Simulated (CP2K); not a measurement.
**C2HF2O− (SMILES [O-]/C(F)=C/F) at IPEA1-xTB**

Aim: the energy change on altering one bond length of C2HF2O− at IPEA1-xTB, from 2 runs. 

The results are computed with CP2K 2026.2.

6 further runs of the same task are left out: 2 that didn't finish, 4 set aside as unsound or not needed.

### 1 Starting point

The species is C2HF2O− (6 atoms), meant as a singlet with charge -1. SMILES: `[O-]/C(F)=C/F`. Geometry: relaxed at GFN2-xTB.

Bond lengths: O1–C2 1.228 Å, C2–F3 1.457 Å, C2–C4 1.344 Å, C4–F5 1.396 Å, C4–H6 1.076 Å. Angles: O1–C2–F3 115.3°, O1–C2–C4 131.7°, F3–C2–C4 113.0°, C2–C4–F5 123.9°, C2–C4–H6 123.8°, F5–C4–H6 112.3°.

### 2 A single-point energy at IPEA1-xTB

molecule.xyz reads:

```xyz
6

O     -0.978410    -1.518090    -0.116880
C     -0.439460    -0.429220    -0.292730
F     -0.804870     0.254980    -1.526510
C      0.439290     0.263690     0.452120
F      0.956360     1.508470     0.089180
H      0.827080    -0.079820     1.394820
```

molecule.inp reads:

```
&GLOBAL
  PROJECT molecule
  RUN_TYPE ENERGY
  PRINT_LEVEL MEDIUM
&END GLOBAL
&FORCE_EVAL
  METHOD Quickstep
  &DFT
    CHARGE -1
    &QS
      METHOD XTB
      EPS_DEFAULT 1.0E-10
      &XTB
        GFN_TYPE TBLITE
        &TBLITE
          METHOD IPEA1
        &END TBLITE
        CHECK_ATOMIC_CHARGES F
      &END XTB
    &END QS
    ! cluster boundary conditions
    &POISSON
      PERIODIC NONE
      POISSON_SOLVER ANALYTIC
    &END POISSON
    &SCF
      SCF_GUESS ATOMIC
      EPS_SCF 1.0E-06
      MAX_SCF 150
      ADDED_MOS 4
      &DIAGONALIZATION
        ALGORITHM STANDARD
      &END DIAGONALIZATION
      &MIXING
        METHOD DIRECT_P_MIXING
        ALPHA 0.4
      &END MIXING
      &SMEAR ON
        METHOD FERMI_DIRAC
        ELECTRONIC_TEMPERATURE [K] 300
      &END SMEAR
    &END SCF
    ! extra output
    &PRINT
      &MOMENTS
        PERIODIC F
        REFERENCE COM
        MAX_MOMENT 1
      &END MOMENTS
      &MO ON
        ENERGIES T
        OCCUPATION_NUMBERS T
        NDIGITS 6
        &EACH
          QS_SCF 0
        &END EACH
        ADD_LAST NUMERIC
      &END MO
      &HIRSHFELD OFF
      &END HIRSHFELD
    &END PRINT
  &END DFT
  ! atoms, cell and kinds
  &SUBSYS
    ! vacuum box
    &CELL
      ABC 17.9 19 18.9
      PERIODIC NONE
    &END CELL
    &TOPOLOGY
      COORD_FILE_NAME molecule.xyz
      COORD_FILE_FORMAT XYZ
      &CENTER_COORDINATES
      &END CENTER_COORDINATES
    &END TOPOLOGY
  &END SUBSYS
&END FORCE_EVAL
```

The run is started by

```console
$ OMP_NUM_THREADS=1 cp2k.psmp molecule.inp > molecule.out
```

Log:

```text
CP2K| version string:                                       CP2K version 2026.2
[...]
 GLOBAL| Method name                                                        CP2K
[...]
 GLOBAL| Run type                                                         ENERGY
[...]
                             - Atoms:                                          6
[...]
                             - Spherical basis functions:                     27
[...]
 Number of electrons:                                                         30
[...]
  *** SCF run converged in    18 steps ***
[...]
  Fermi energy:                                                -0.06786872122950
[...]
 TB_DIPOLE| Moment [Debye]          1.02268883       0.94173244       0.73739018
 TB_DIPOLE| Derivative [a.u.]       0.00000000       0.00000000       0.00000000
[...]
 ENERGY| Total FORCE_EVAL ( QS ) energy [hartree]            -21.107884557753135
[...]
```

Run time: 0.22 s. Hardware: 1 thread of Arm Neoverse V2, shared host.

### 3 The distorted shape, same level

molecule.xyz reads:

```xyz
6

O     -1.066269    -1.587369    -0.191352
C     -0.527319    -0.498499    -0.367202
F     -0.892729     0.185701    -1.600982
C      0.439290     0.263690     0.452120
F      0.956360     1.508470     0.089180
H      0.827080    -0.079820     1.394820
```

gas.inp reads:

```
&global
   project gas
   run_type ENERGY
   print_level MEDIUM
&end global
&force_eval
   method QUICKSTEP
   &dft
      charge -1
      multiplicity 1
      &qs
         method XTB
         eps_default 1.0E-10
         &xtb
            gfn_type TBLITE
            &tblite
               method IPEA1
            &end tblite
            check_atomic_charges F
         &end xtb
      &end qs
      &poisson
         periodic NONE
         poisson_solver ANALYTIC
      &end poisson
      &scf
         scf_guess ATOMIC
         eps_scf 1.0E-06
         max_scf 150
         added_mos 4
         &diagonalization
            algorithm STANDARD
         &end diagonalization
         &mixing
            method DIRECT_P_MIXING
            alpha 0.4
         &end mixing
         &smear ON
            method FERMI_DIRAC
            electronic_temperature [K] 300
         &end smear
      &end scf
      &print
         &moments
            periodic F
            reference COM
            max_moment 1
         &end moments
         &mo ON
            energies T
            occupation_numbers T
            ndigits 6
            &each
               qs_scf 0
            &end each
            add_last NUMERIC
         &end mo
         &hirshfeld OFF
         &end hirshfeld
      &end print
   &end dft
   &subsys
      &cell
         abc [angstrom] 18 19.1 19
         periodic NONE
      &end cell
      &topology
         coord_file_name molecule.xyz
         coord_file_format XYZ
         &center_coordinates
         &end center_coordinates
      &end topology
   &end subsys
&end force_eval
```

The run is started by

```console
$ OMP_NUM_THREADS=1 cp2k.psmp -i gas.inp -o gas.out
```

Log:

```text
CP2K| version string:                                       CP2K version 2026.2
[...]
 GLOBAL| Method name                                                        CP2K
[...]
 GLOBAL| Run type                                                         ENERGY
[...]
                             - Atoms:                                          6
[...]
                             - Spherical basis functions:                     27
[...]
 Number of electrons:                                                         30
[...]
  *** SCF run converged in    20 steps ***
[...]
  Fermi energy:                                                -0.06539945850854
[...]
 TB_DIPOLE| Moment [Debye]          0.80007931       0.74551134       0.56872571
 TB_DIPOLE| Derivative [a.u.]       0.00000000       0.00000000       0.00000000
[...]
 ENERGY| Total FORCE_EVAL ( QS ) energy [hartree]            -21.089826969709208
[...]
```

It took 0.22 s on 1 thread of Arm Neoverse V2, shared host.

### 4 Outcome

Level: IPEA1-xTB.

```
                                                         quantity         value
                                        first shape: total energy  -21.10788 Eh
                                         first shape: HOMO energy      -4.70 eV
                                         first shape: LUMO energy      -0.95 eV
                                       first shape: HOMO–LUMO gap       3.75 eV
                                    distorted shape: total energy  -21.08983 Eh
                                     distorted shape: HOMO energy      -4.38 eV
                                     distorted shape: LUMO energy      -0.88 eV
                                   distorted shape: HOMO–LUMO gap       3.50 eV
energy change with the C2–C4 bond stretched from 1.344 to 1.479 Å      0.491 eV
```

What this shows: With the C2–C4 bond stretched from 1.344 to 1.479 Å the energy rises by 0.49 eV (11.3 kcal/mol). The first shape isn't relaxed at this level, so the change isn't measured from a minimum.
